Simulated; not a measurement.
C₄H₁₀, triplet, at the geometry of the source list (a higher spin typed on purpose: for a closed-shell molecule this is an excited state). Base run: HF/STO-3G.

The program was given this input:
Input:
```yaml
crystal:
  periodic: [false, false, false]
  atoms:
    - {symbol: C, position_ang: [-0.03590000, 1.36340000, -0.48850000]}
    - {symbol: C, position_ang: [0.02980000, 0.12190000, 0.39650000]}
    - {symbol: C, position_ang: [1.26030000, -0.71250000, 0.05250000]}
    - {symbol: C, position_ang: [-1.23910000, -0.71120000, 0.23980000]}
    - {symbol: H, position_ang: [0.85810000, 1.97080000, -0.36510000]}
    - {symbol: H, position_ang: [-0.11450000, 1.07820000, -1.53570000]}
    - {symbol: H, position_ang: [-0.90090000, 1.97170000, -0.23340000]}
    - {symbol: H, position_ang: [0.10820000, 0.44330000, 1.44170000]}
    - {symbol: H, position_ang: [2.16890000, -0.12850000, 0.18190000]}
    - {symbol: H, position_ang: [1.21320000, -1.04820000, -0.98150000]}
    - {symbol: H, position_ang: [1.32210000, -1.58850000, 0.69450000]}
    - {symbol: H, position_ang: [-1.20550000, -1.58720000, 0.88380000]}
    - {symbol: H, position_ang: [-2.11770000, -0.12630000, 0.50310000]}
    - {symbol: H, position_ang: [-1.34700000, -1.04690000, -0.78970000]}
basis:
  gaussian:
    orbitals: STO-3G
hamiltonian:
  xc: hf
magnetization: {spin_polarized: true, initial_magnetization: 2}
```

The bond that is stretched is that between atoms 11 and 3. A test that says stable can miss a lower solution.

The base run was repeated with changes; each row names its change, and settings that it needs were set with it.

```
change                                                           ΔE vs base (kcal/mol)  <S^2>       stability test says
---------------------------------------------------------------  ---------------------  -----  ------------------------
base                                                                             0.000  2.021                   minimum
spin_polarized = on; lower_state_search = off                                    0.000  2.021  undecided (no full test)
spin_polarized = on; lower_state_search = standard                               0.000  2.021                   minimum
bond × 1.25                                                                     -126.6  2.011                   minimum
spin_polarized = on; lower_state_search = off; bond × 1.25                      -126.6  2.011  undecided (no full test)
spin_polarized = on; lower_state_search = standard; bond × 1.25                 -126.6  2.011                   minimum
bond × 1.5                                                                      -196.2  2.010                   minimum
spin_polarized = on; lower_state_search = off; bond × 1.5                       -196.2  2.010  undecided (no full test)
spin_polarized = on; lower_state_search = standard; bond × 1.5                  -196.2  2.010                   minimum
bond × 1.8                                                                      -232.3  2.009                   minimum
spin_polarized = on; lower_state_search = off; bond × 1.8                       -232.3  2.009  undecided (no full test)
spin_polarized = on; lower_state_search = standard; bond × 1.8                  -232.3  2.009                   minimum
bond × 2.2                                                                      -248.2  2.009                   minimum
spin_polarized = on; lower_state_search = off; bond × 2.2                       -248.2  2.009  undecided (no full test)
spin_polarized = on; lower_state_search = standard; bond × 2.2                  -248.2  2.009                   minimum
bond × 3.0                                                                      -252.8  2.009                   minimum
spin_polarized = on; lower_state_search = off; bond × 3.0                       -252.8  2.009  undecided (no full test)
spin_polarized = on; lower_state_search = standard; bond × 3.0                  -252.8  2.009                   minimum
```

On stretching, the SCF can end on different states; <S^2> shows the spin contamination of each.
